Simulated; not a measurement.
Program: an electronic-structure code.

Input:

```yaml
crystal:
  periodic: [false, false, false]
  atoms:
    - { symbol: Al, position_ang: [0.547589, -0.030095, -0.010355] }
    - { symbol: "N", position_ang: [0.852711, -0.086511, 1.729782] }
    - { symbol: H, position_ang: [0.18629, -0.275606, 2.455038] }
    - { symbol: H, position_ang: [1.759358, 0.074997, 2.129511] }
    - { symbol: H, position_ang: [1.717163, 0.282062, -1.00415] }
    - { symbol: O, position_ang: [-0.999089, -0.307956, -0.654047] }
    - { symbol: H, position_ang: [-1.770622, -0.503592, -0.130879] }
basis:
  gaussian: { orbitals: "6-31G*" }
hamiltonian:
  xc: { name: BHLYP }
  dispersion: d4
neb:
  order_check: false
  images: 0
  f_tol: 0.05
  max_iterations: 8
  climbing: true
  final_atoms:
    - { symbol: Al, position_ang: [0.13678874, 0.22076247, -1.0499476] }
    - { symbol: "N", position_ang: [1.12419631, 0.08369536, 1.14476832] }
    - { symbol: H, position_ang: [0.60245832, 0.60872923, 1.83367942] }
    - { symbol: H, position_ang: [1.19272658, -0.86851591, 1.47801128] }
    - { symbol: H, position_ang: [2.05940015, 0.46383032, 1.1188214] }
    - { symbol: O, position_ang: [-1.29755738, -0.52280166, -0.44119695] }
    - { symbol: H, position_ang: [-1.52461272, -0.83240081, 0.43076413] }
  initial_path:
    images:
      - { positions_ang: [[0.547589, -0.030095, -0.010355], [0.852711, -0.086511, 1.729782], [0.18629, -0.275606, 2.455038], [1.759358, 0.074997, 2.129511], [1.717163, 0.282062, -1.00415], [-0.999089, -0.307956, -0.654047], [-1.770622, -0.503592, -0.130879]] }
      - { positions_ang: [[0.00092732, -0.00546259, -0.00146997], [1.37970226, 0.00423776, 1.60889353], [0.50077052, -0.25457437, 2.14193009], [2.25850787, 0.27575793, 2.13578079], [1.74996157, -0.01529662, 0.19467014], [-1.54042936, -0.00539695, -0.89171815], [-2.05604018, -0.84596616, -0.67318644]] }
      - { positions_ang: [[0.13678874, 0.22076247, -1.0499476], [1.12419631, 0.08369536, 1.14476832], [0.60245832, 0.60872923, 1.83367942], [1.19272658, -0.86851591, 1.47801128], [2.05940015, 0.46383032, 1.1188214], [-1.29755738, -0.52280166, -0.44119695], [-1.52461272, -0.83240081, 0.43076413]] }
```

Launched with:

```bash
$ dft run input.yaml --threads 1 --pin off --max-ram 2048MiB --backend cpu --events-out ev --progress --plain --runs-dir out
```

Does this input run?

The input was rejected before any iteration.

```
Error: 2 input errors — fix all and re-run
  1. invalid value for `neb.images`: must be ≥ 1; got 0
  2. invalid value for `neb.initial_path`: its number of entries is 3 where neb.images is 0 — a listed band holds both endpoints and every movable image in path order, neb.images + 2 = 2 entries, and is never re-spaced: set neb.images to 1, or list 2 entries
```

Time and hardware: the BHLYP-D4/6-31G* path search behind this (7 atoms in its input) lasted 0.02 s of wall time on one thread of Arm Neoverse V2. The host was shared with other jobs. The program was a development build.
